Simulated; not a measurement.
One change: `CCC(C)(C)O` becomes `CCC(C)(C)C(C)C`.

PBE0-D4/def2-TZVP geometries, multiplicity 1. Each molecule was computed in one conformer, which needn't be the lowest.

```tsv
property	`CCC(C)(C)O`
LUMO energy (ωB97M-V/def2-TZVPP) / eV	2.33
HOMO energy (PBE0/def2-TZVPP) / eV	-7.73
HOMO–LUMO gap (PBE0/def2-TZVPP) / eV	8.65
HOMO–LUMO gap (ωB97M-V/def2-TZVPP) / eV	12.51
HOMO energy (PBE/def2-TZVPP) / eV	-6.09
LUMO energy (PBE0/def2-TZVPP) / eV	0.92
```

What does the change do to each property? (Best estimate.)

Computed: 
```json
{"property": "LUMO energy (ωB97M-V/def2-TZVPP) / eV", "`CCC(C)(C)C(C)C`": "2.48", "shift": "0.15"}
{"property": "HOMO energy (PBE0/def2-TZVPP) / eV", "`CCC(C)(C)C(C)C`": "-8.33", "shift": "-0.60"}
{"property": "HOMO–LUMO gap (PBE0/def2-TZVPP) / eV", "`CCC(C)(C)C(C)C`": "9.40", "shift": "0.75"}
{"property": "HOMO–LUMO gap (ωB97M-V/def2-TZVPP) / eV", "`CCC(C)(C)C(C)C`": "13.08", "shift": "0.57"}
{"property": "HOMO energy (PBE/def2-TZVPP) / eV", "`CCC(C)(C)C(C)C`": "-7.03", "shift": "-0.94"}
{"property": "LUMO energy (PBE0/def2-TZVPP) / eV", "`CCC(C)(C)C(C)C`": "1.07", "shift": "0.15"}
```

With PBE0 the HOMO falls by 0.60 eV and the LUMO rises by 0.15 eV, so the gap widens by about 0.75 eV. PBE moves the HOMO by -0.94 eV and ωB97M-V by -0.41 eV.

Positive LUMOs are unbound, so they and the gaps depend on the basis.

Wall-clock times of runs on species here (18 to 26 atoms): PBE0-D4/def2-TZVPP single point (2 runs), 1.9 to 3.6 s each; PBE0-D4/def2-TZVP relaxation (2 runs), 8.5 to 13 s each. They ran on one NVIDIA H100 GPU, with 2 to 6 threads of AMD EPYC 7R13 (where recorded). Some hosts and some GPUs were shared, so the times are rough. The program was a development build.
